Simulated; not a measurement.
A run for the program: R-CCSD(T)/aug-cc-pVTZ on CH2O (SMILES C=O).

Input:
```yaml
crystal:
  periodic: [false, false, false]
  atoms:
    - {symbol: C, position_ang: [-0.46930834, -0.45528439, 0.16497162]}
    - {symbol: O, position_ang: [0.66485995, -0.05572211, 0.13568639]}
    - {symbol: H, position_ang: [-0.71021650, -1.52942070, 0.25603581]}
    - {symbol: H, position_ang: [-1.33382768, 0.22935422, 0.10211369]}
basis:
  gaussian:
    orbitals: aug-cc-pVTZ
magnetization: {spin_polarized: false}
correlation: {method: ccsd_t, electrons: outside_noble_gas}
scf: {lower_state_search: off}
```

Task: What total energy does the run end on?

Result: -114.3428 hartree (reference determinant -113.9140, T1 diagnostic 0.016).

Task: How many basis functions does it have, and what does it roughly cost on one machine?

Result: 138 functions; around 13 core-seconds (rough).
